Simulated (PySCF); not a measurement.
# Si2H4Cl (SMILES [SiH2][SiH2]Cl) at UBP86/6-31G(d) (spherical functions)

What is the vertical ionisation energy of Si2H4Cl at UBP86/6-31G* (spherical functions)? The job is set up through a Python script.

The results are computed with PySCF 2.14.0.

### 1 Starting point

The species is Si2H4Cl (7 atoms), meant as a doublet with charge 0. SMILES: `[SiH2][SiH2]Cl`. The shape is that of a PBE0-D4/def2-TZVP optimisation. This is one conformer, not always the lowest.

Bond lengths: Si1–Si2 2.324 Å, Si2–Cl3 2.062 Å, Si1–H4 1.487 Å, Si1–H5 1.489 Å, Si2–H6 1.484 Å, Si2–H7 1.486 Å. Angles: Si1–Si2–Cl3 108.2°, Si1–Si2–H6 110.2°, Si1–Si2–H7 113.9°, Cl3–Si2–H6 108.4°, Cl3–Si2–H7 107.1°, Si2–Si1–H4 113.9°, Si2–Si1–H5 113.5°, H6–Si2–H7 108.9°, H4–Si1–H5 110.7°.

### 2 A single-point energy at UBP86/6-31G(d) (spherical functions)

input.py

```python
# [SiH2][SiH2]Cl
from pyscf import gto, dft

mol = gto.M(
    atom='''
Si      -1.304600       0.197100      -0.490100
Si       0.776300      -0.077600       0.507200
Cl       0.893700      -2.004700       1.231800
H       -1.568700      -0.750400      -1.605500
H       -1.580900       1.597700      -0.913100
H        0.925300       0.861100       1.647000
H        1.920200       0.108800      -0.423000
''',
    max_memory=1860,
    verbose=3,
    spin=1,
    basis='6-31g*',
    charge=0,
)

calc0 = dft.UKS(mol)
calc0.xc = 'bp86'
calc0.conv_tol = 1e-10
calc0.grids.level = 2
calc0.kernel()
if not calc0.converged:
    calc0 = calc0.newton().run(calc0.mo_coeff, calc0.mo_occ)

etot = calc0.e_tot
print(f'total energy: {etot:.8f} hartree')
```

On the command line:

```bash
$ OMP_NUM_THREADS=1 python input.py
```

Output:

```text
WARN: HOMO -0.183455722249837 >= LUMO -0.183455722249838

converged SCF energy = -1041.61599130959  <S^2> = 0.75276768  2S+1 = 2.0027658
total energy: -1041.61599131 hartree
```

Run time: 6.3 s. Hardware: 1 thread of Arm Neoverse V1, shared host; peak memory 0.27 GiB.

### 3 The singlet cation at the same level

calc.py

```python
from pyscf import gto, dft

mol = gto.M(
    atom=[
    ('Si', (-1.304600, 0.197100, -0.490100)),
    ('Si', (0.776300, -0.077600, 0.507200)),
    ('Cl', (0.893700, -2.004700, 1.231800)),
    ('H', (-1.568700, -0.750400, -1.605500)),
    ('H', (-1.580900, 1.597700, -0.913100)),
    ('H', (0.925300, 0.861100, 1.647000)),
    ('H', (1.920200, 0.108800, -0.423000)),
],
    basis='6-31g*',
    max_memory=1860,
    verbose=4,
    charge=1,
)

calc0 = dft.RKS(mol)
calc0.xc = 'bp86'
calc0.conv_tol = 1e-10
calc0.grids.level = 2
calc0.kernel()
if not calc0.converged:
    calc0 = calc0.newton().run(calc0.mo_coeff, calc0.mo_occ)

e_final = calc0.e_tot
print('E = %.10f Eh' % e_final)
```

On the command line:

```bash
$ OMP_NUM_THREADS=1 python calc.py
```

Output:

```text
PySCF version 2.14.0

[... 80 lines left out ...]
converged SCF energy = -1041.29976514831
E = -1041.2997651483 Eh
```

Run time: 4.2 s. Hardware: 1 thread of Arm Neoverse V1, shared host; peak memory 0.26 GiB.

### 4 What came out

At UBP86/6-31G* (spherical functions):

| quantity | value |
| --- | --- |
| doublet Si2H4Cl: total energy | -1041.61599 Eh |
| doublet Si2H4Cl: dipole moment | 1.64 D |
| doublet Si2H4Cl: HOMO energy (highest over α and β) | -5.49 eV |
| doublet Si2H4Cl: LUMO energy (lowest over α and β) | -3.87 eV |
| doublet Si2H4Cl: ⟨S²⟩ | 0.753 |
| singlet cation: total energy | -1041.29977 Eh |
| singlet cation: HOMO energy | -12.23 eV |
| singlet cation: LUMO energy | -11.50 eV |
| singlet cation: HOMO–LUMO gap | 0.73 eV |
| vertical ionisation energy (to the singlet cation) | 8.605 eV |

The vertical ionisation energy comes to 8.60 eV (830 kJ/mol). Only the singlet of the ionised species was computed; a triplet could lie lower. Mulliken charges (doublet Si2H4Cl) run from -0.22 on Cl3 to +0.25 on Si2; they depend strongly on the basis.
